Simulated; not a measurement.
The gradient vanishes at this geometry of SiCH6 (point group C2v).

```xyz
8

Si     0.0000     0.0000    -1.3386
C      0.0000     0.0000     0.9739
H      0.0000     1.4153    -1.7200
H      0.0000    -1.4153    -1.7200
H      0.0000     0.9264     1.5505
H      0.0000    -0.9264     1.5505
H      0.9583     0.0000     0.3519
H     -0.9583     0.0000     0.3519
```
Charge 0, spin multiplicity 1.

Problem. Minimum or saddle, according to PBE/def2-TZVP, restricted?

Solution. Saddle of order 3, 1148i, 734i, 144i cm⁻¹. Modes (cm⁻¹): 1148i, 734i, 144i, 340, 350, 549, 704, 1175, 1178, 1261, 1434, 1488 (the lowest ones). The lowest imaginary mode moves mainly H4, H3. Stepping along it and relaxing lowers the energy by 234.5 kJ/mol: the bonds are kept (pieces CH4 + H2Si), and the point group is then Cs (minimum). Another start of this set ends 206.9 kJ/mol lower than the final point (C[SiH3]; C3v).
